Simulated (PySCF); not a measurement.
A series of substituents X on one scaffold: ethyl-X. All species are isolated molecules in the gas phase. One relaxed conformer stands for each flexible species; it need not be the lowest. Strings in code marks are SMILES.

The four lowest singlet excitations (Tamm–Dancoff). Level of theory: PBE-D3(BJ)/def2-TZVP // B3LYP-D3(BJ)/def2-TZVP run with PySCF. Excitations are Tamm–Dancoff values on a coarser integration grid. The basis has no diffuse functions, so Rydberg states are missing or too high.

| state | energy (eV) | wavelength (nm) | oscillator strength |
|---|---|---|---|
| S1 | 6.35 | 195 | 0.019 |
| S2 | 7.20 | 172 | 0.043 |
| S3 | 7.24 | 171 | 0.022 |
| S4 | 7.84 | 158 | 0.001 |

Q: Which member gives these states?
(A) `CCC1CC1` (C–C–C–C torsion 155°)
(B) `CCC(C)C` (C–C–C–C torsion 173°)
(C) `CCOC` (C–C–O–C torsion 73°)
(D) `CCN(C)C` (C–C–N–C torsion 65°)

A: C, `CCOC` (C–C–O–C torsion 73°)
